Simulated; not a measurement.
Born–Oppenheimer molecular dynamics of FH5SSi (8 atoms, charge 0, multiplicity 1). It starts at the highest image of a converged band, a first-order saddle point between two minima.

All numbers below come from RKS PBE0/def2-SVP.

```yaml
ensemble: NVE (velocity Verlet)
time_step: 0.5 fs
steps_asked: 200
starting_velocities_drawn_for: 300 K
seed: 4544
```

First frame:

```xyz
8
Properties=species:S:1:pos:R:3
Si -0.229 0.035 -0.160
F -0.165 0.193 1.769
H 1.159 -0.496 0.023
H -0.237 1.477 -0.509
H -0.696 -0.780 -1.331
S -2.531 -0.045 0.724
H -2.579 -1.393 0.817
H -1.310 0.138 1.767
```

**Question.** What does the run give?

**Answer.** The run went to its last step.

| Quantity | Value |
| --- | --- |
| steps done | 200 |
| time covered | 100 fs |
| mean temperature over the second half | 1362 K |
| spread of the potential energy over the second half | 16.4 meV per atom |
| mean potential energy of the second half above the start | -103.0 meV per atom |

The conserved energy stayed within 0.11 meV per atom of its start (net change 0.096 meV per atom), so the integration is sound. The kinetic energy rose, since the run started high on the potential surface and went downhill. It ends in pieces (FH + H4SSi), so much of that is their flight and rotation, not heat. A run of 0.1 ps of so small a system gives no equilibrium averages. The orbitals stay closed-shell, which can raise the energy where a bond breaks towards radicals; this wasn't checked here.

**Question.** What happens to the structure?

**Answer.** Between its relaxed ends the band would form Si1–S6, F2–H8 and break Si1–F2, S6–H8. These pairs go: Si1–S6 2.47 → 2.17 Å, F2–H8 1.15 → 0.97 Å, Si1–F2 1.94 → 4.04 Å, S6–H8 1.62 → 2.73 Å. In the last frame they stand as after the step (other bonds may differ from the relaxed reactants and products). It ends as FH + H4SSi. Pairs count as bonded within 1.25 times the sum of covalent radii (0.12 Å more for H–H). Another seed would give other details.

**Question.** How do temperature and energy run in time?

**Answer.** 
```csv
time (fs),T (K),potential energy less start (eV),conserved less start (meV/atom)
0,300,0.000,0.00
5,185,0.089,0.04
10,134,0.129,0.05
15,151,0.116,0.02
20,132,0.131,0.03
25,121,0.139,0.06
30,254,0.036,0.00
35,396,-0.074,-0.01
40,497,-0.152,0.02
45,652,-0.274,-0.03
50,863,-0.436,-0.02
55,1112,-0.630,-0.05
60,1373,-0.833,-0.08
65,1498,-0.929,0.01
70,1531,-0.954,0.09
75,1527,-0.951,0.06
80,1448,-0.890,-0.02
85,1365,-0.827,-0.04
90,1386,-0.843,-0.04
95,1348,-0.812,0.03
100,1267,-0.749,0.10
```

Time of the run: 12 min on 1 thread of Arm Neoverse N1, with other jobs on the host, peak memory 0.16 GiB.
